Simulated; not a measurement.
Total energies of C₂HF₃, SMILES `FC=C(F)F`.

```xyz
6

F     0.2641   -1.4852    0.9209
C    -0.3776   -0.5161    0.2699
C     0.2856    0.4922   -0.2653
F     1.5831    0.6483   -0.2206
F    -0.3035    1.4685   -0.9151
H    -1.4517   -0.6076    0.2102
```

The species carries charge 0 and has multiplicity 1. The geometry is a stationary point of PBE0-D4/def2-TZVP. Basis def2-TZVPP, the Gaussian-basis code of the program.

RPA on PBE orbitals: Hartree–Fock energy of these orbitals -374.68005 Eh, correlation -1.58534 Eh (frozen core).

```tsv
functional	energy without D4 (Eh)	D4 term (kJ/mol)
LDA (SPW92)	-373.86680	–
PBE	-376.08303	-7.6
revPBE	-376.33491	-29.0
BLYP	-376.41223	-17.7
r2SCAN	-376.28871	-1.8
B97M-V	-376.34734	–
PBE0	-376.08043	-6.3
B3LYP	-376.45599	-12.3
r2SCANh	-376.26699	-1.9
r2SCAN0	-376.23582	-2.1
HSE06 (plane-wave form)	-376.06477	-5.7
BHLYP	-376.29670	-8.1
CAM-B3LYP	-376.35053	-6.2
LC-ωPBE	-376.23790	–
ωB97X-V	-376.32993	–
ωB97M-V	-376.35867	–
B2PLYP	-376.23056	–
PBE-QIDH	-376.02635	–
```

B3LYP takes the VWN-RPA correlation (the form of Gaussian; ORCA's B3LYP/G). HSE06 is the plane-wave form, built on full-range PBE exchange. The double hybrids freeze the cores in their second-order part.

LC-ωPBE has ω = 0.4 bohr⁻¹.

Wall-clock times of runs on this molecule (6 atoms): PBE0-D4/def2-TZVPP single point, 1.4 s; wB97X-V/def2-TZVPP single point, 3.1 s; B97M-V/def2-TZVPP single point, 3.8 s; wB97M-V/def2-TZVPP single point, 4.1 s; PBE0-D4/def2-TZVP relaxation, 12 s; PBE0-D4/def2-TZVP vibrational analysis, 42 s. They ran on 2 threads (processor not recorded). The program was a development build.
